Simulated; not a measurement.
# Rutile SnO2

The numbers are results of PBE (plane waves, PAW), not measurements.

Numerical settings: plane-wave cutoff 500 eV, 8×4×1 k mesh (along the axes of the cell as run), gaussian smearing 0.02 eV, scalar-relativistic PAW data made under PBE.

Cell: relaxed at this level.

| Quantity | Result |
|---|---|
| surface energy of the (110) face | 0.96 J/m² |
| ionisation potential of the slab | 7.48 eV |

The slab of 24 atoms is relaxed and unreconstructed.

Spin–orbit coupling is not included.

The program is a quantum-chemistry and plane-wave code.
